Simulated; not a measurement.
Input file:

```yaml
crystal:
  periodic: [false, false, false]
  atoms:
    - {symbol: As, position_ang: [0.014278, -0.034459, 1.204926]}
    - {symbol: As, position_ang: [0.014281, 0.034458, -1.204926]}
    - {symbol: H, position_ang: [-1.061382, 1.049446, 1.305639]}
    - {symbol: H, position_ang: [-1.061448, -1.049378, -1.305639]}
basis:
  gaussian: {orbitals: cc-pVDZ}
correlation: {active_space: {ras: {orbitals: [6, 0, 30], electrons: 12, max_holes: 2, max_particles: 2}, fixed_orbitals: true}}
```

```sh
$ dft run in.yaml --threads 1 --pin off --events-out ev --progress --plain --max-ram 2393MiB
```

Output:

```
746 factors; integrals over basis functions are off by at most 1.1e-3 eV
mean field evaluation 1: about -121618.0426 eV, gradient 8.7e0 eV
mean field evaluation 2: about -121618.0441 eV, gradient 8.7e0 eV
mean field evaluation 4: about -121618.4927 eV, gradient 1.0e0 eV
mean field evaluation 8: about -121618.5009 eV, gradient 5.9e-4 eV
mean field evaluation 16: about -121618.5343 eV, gradient 8.0e-3 eV
mean field evaluation 32: about -121618.5184 eV, gradient 3.6e-1 eV
mean field -121618.53303923 eV, -4469.3986531893 hartree, gradient 2.6e-6 eV, S^2 0.000000; 5 other end points of the search recorded, 0 dependent functions left out
reference -121618.53303923 eV, -4469.3986531893 hartree; 34, 34 occupied and 30, 30 virtual orbitals, 746 factors
state -121625.00577842 eV, -4469.6365219669 hartree
Total energy: -121625.00577842 eV, -4469.6365219669 hartree
```

Natural occupations: 1.9792 1.9720 1.9638 1.9607 1.9531 1.8375 0.1564 0.0347 0.0242 0.0230 0.0104 0.0102 0.0094 0.0077 0.0072 0.0060 0.0060 0.0049 0.0048 0.0046 0.0037 0.0034 0.0027 0.0027.

Ran on 1 thread of Intel Xeon Platinum 8488C, shared host: 3.2 s wall, 0.14 GiB peak host memory.
